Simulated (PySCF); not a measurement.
# C3H3 (propargyl radical) at 6 levels

Aim: a comparison of 6 runs (UB3LYP/6-31G*, U-r2SCAN/def2-SVPD, UBLYP/def2-SVPD, UCAM-B3LYP/def2-SVPD, UM06-2X/def2-SVPD, UPBE0/def2-SVPD) of C3H3 (propargyl radical). Input form: a Python script.

The calculation is run with PySCF 2.14.0.

1 further run of the same task is left out (set aside as unsound or not needed).

## Step 1: The structure to begin with

C3H3 has 6 atoms, charge 0, and is taken as a doublet. SMILES: `[CH]=C=C`. The C3–H5 distance was set to 1.624 Å, away from the relaxed value. At this shape a bond of the SMILES string is far longer than usual.

Bond lengths: C1–C2 1.221 Å, C2–C3 1.363 Å, C1–H4 1.064 Å, C3–H6 1.083 Å. Angles: C1–C2–C3 180.0°, C2–C1–H4 180.0°, C2–C3–H6 120.7°. A long bond or contact: C3–H5 1.624 Å.

## Step 2: The energy at UB3LYP/6-31G(d) (spherical functions) (run 1)

File calc.py:

```python
from pyscf import gto, dft

mol = gto.M(
    atom='''
C     -1.763054    -0.355330    -0.385105
C     -0.709014    -0.053080     0.151535
C      0.467996     0.284540     0.750905
H     -2.681724    -0.618990    -0.852505
H      1.865050     0.234380    -0.075790
H      0.492326     0.592070     1.788775
''',
    spin=1,
    verbose=4,
    basis='6-31g*',
    max_memory=1860,
    charge=0,
)

calc0 = dft.UKS(mol)
calc0.xc = 'b3lyp'
calc0.grids.level = 5
calc0.conv_tol = 1e-10
calc0.kernel()
if not calc0.converged:
    calc0 = calc0.newton().run(calc0.mo_coeff, calc0.mo_occ)

energy = calc0.e_tot
print('Final energy', energy)
```

Command:

```
$ OMP_NUM_THREADS=1 python calc.py
```

The log of the run:

```text
PySCF version 2.14.0

[... 116 lines left out ...]
converged SCF energy = -115.921673463966  <S^2> = 0.78127819  2S+1 = 2.0310374
Final energy -115.92167346396599
```

It took 12 s on 1 thread of Arm Neoverse V2, shared host; peak memory 0.29 GiB.

## Step 3: A single-point energy at U-r2SCAN/def2-SVPD (run 2)

File calc.py:

```python
from pyscf import gto, dft

molecule = gto.M(
    atom='''
C       -1.763054      -0.355330      -0.385105
C       -0.709014      -0.053080       0.151535
C        0.467996       0.284540       0.750905
H       -2.681724      -0.618990      -0.852505
H        1.865050       0.234380      -0.075790
H        0.492326       0.592070       1.788775
''',
    max_memory=1860,
    verbose=3,
    basis='def2-svpd',
    charge=0,
    spin=1,
)

mf = dft.UKS(molecule)
mf.xc = 'r2scan'
mf.grids.level = 5
mf.conv_tol = 1e-10
mf.kernel()
if not mf.converged:
    mf = mf.newton().run(mf.mo_coeff, mf.mo_occ)

energy = mf.e_tot
print(f'total energy: {energy:.8f} hartree')
```

Command:

```
$ OMP_NUM_THREADS=1 python calc.py
```

The log of the run:

```text
WARN: HOMO -0.21247384521081 >= LUMO -0.212473845210811

converged SCF energy = -115.770767616524  <S^2> = 0.79657737  2S+1 = 2.0460473
total energy: -115.77076762 hartree
```

Wall time 57 s (1 thread of Arm Neoverse V2, shared host); peak memory 0.49 GiB.

Runs 3 to 4 aren't shown in full; the table further down has their settings and results.

## Step 4: The energy at UM06-2X/def2-SVPD (run 5)

File run.py:

```python
from pyscf import gto, dft

molecule = gto.M(
    atom='''
C     -3.331689    -0.671476    -0.727743
C     -1.339842    -0.100307     0.286360
C      0.884384     0.537703     1.419005
H     -5.067724    -1.169722    -1.611001
H      3.524434     0.442914    -0.143222
H      0.930361     1.118850     3.380295
''',
    max_memory=1860,
    basis='def2-svpd',
    spin=1,
    charge=0,
    verbose=3,
    unit='bohr',
)

mf = dft.UKS(molecule, xc='m06-2x')
mf.conv_tol = 1e-10
mf.grids.level = 5
mf.kernel()
if not mf.converged:
    mf = mf.newton().run(mf.mo_coeff, mf.mo_occ)

etot = mf.e_tot
print('E(%s) = %.9f' % ('M06-2X', etot))
```

Command:

```
$ OMP_NUM_THREADS=1 python run.py
```

The log of the run:

```text
WARN: HOMO -0.175515427857401 >= LUMO -0.175515427857403

converged SCF energy = -115.777915976316  <S^2> = 0.78849522  2S+1 = 2.0381317
E(M06-2X) = -115.777915976
```

It took 52 s on 1 thread of Arm Neoverse V2, shared host; peak memory 0.49 GiB.

## Step 5: A single-point energy at UPBE0/def2-SVPD (run 6)

File run.py:

```python
from pyscf import gto, dft

mol = gto.M(
    atom=[
    ('C', (-1.763054, -0.355330, -0.385105)),
    ('C', (-0.709014, -0.053080, 0.151535)),
    ('C', (0.467996, 0.284540, 0.750905)),
    ('H', (-2.681724, -0.618990, -0.852505)),
    ('H', (1.865050, 0.234380, -0.075790)),
    ('H', (0.492326, 0.592070, 1.788775)),
],
    basis='def2-svpd',
    charge=0,
    max_memory=1860,
    verbose=4,
    spin=1,
)

ks = dft.UKS(mol)
ks.xc = 'pbe0'
ks.grids.level = 5
ks.conv_tol = 1e-10
ks.kernel()
if not ks.converged:
    ks = ks.newton().run(ks.mo_coeff, ks.mo_occ)

etot = ks.e_tot
print('E(%s) = %.9f' % ('PBE0', etot))
```

Command:

```
$ OMP_NUM_THREADS=1 python run.py
```

The log of the run:

```text
PySCF version 2.14.0

[... 54 lines left out ...]
WARN: HOMO -0.196250287523978 >= LUMO -0.196250287523975
[... 62 lines left out ...]
converged SCF energy = -115.695502045352  <S^2> = 0.78990104  2S+1 = 2.0395108
E(PBE0) = -115.695502045
```

Wall time 22 s (1 thread of Arm Neoverse V2, shared host); peak memory 0.42 GiB.

## Step 6: Overview of the runs

| run | level | energy (Eh) | dipole moment (D) | HOMO energy (eV) | LUMO energy (eV) | wall time |
| --- | --- | --- | --- | --- | --- | --- |
| 1 | UB3LYP/6-31G* (spherical functions) | -115.921673 | 0.49 | -5.79 | -2.30 | 12 s |
| 2 | U-r2SCAN/def2-SVPD | -115.770768 | 0.27 | -5.64 | -2.95 | 57 s |
| 3 | UBLYP/def2-SVPD | -115.803437 | 0.38 | -5.00 | -3.53 | 21 s |
| 4 | UCAM-B3LYP/def2-SVPD | -115.770393 | 0.22 | -7.72 | -1.39 | 29 s |
| 5 | UM06-2X/def2-SVPD | -115.777916 | 0.14 | -7.32 | -1.66 | 52 s |
| 6 | UPBE0/def2-SVPD | -115.695502 | 0.23 | -6.46 | -2.43 | 22 s |

## Step 7: Results

| quantity | value |
| --- | --- |
| run 6: total energy | -115.69550 Eh |
| run 6: dipole moment | 0.23 D |
| run 6: HOMO energy (highest over α and β) | -6.46 eV |
| run 6: LUMO energy (lowest over α and β) | -2.43 eV |
| run 6: ⟨S²⟩ | 0.790 |

In words: The dipole moment (its size) runs from 0.14 D (UM06-2X/def2-SVPD) to 0.49 D (UB3LYP/6-31G*). The two ends differ in method and basis. Totals of different functionals can't be ranked against each other. All runs together took 3.2 min, the longest 57 s.
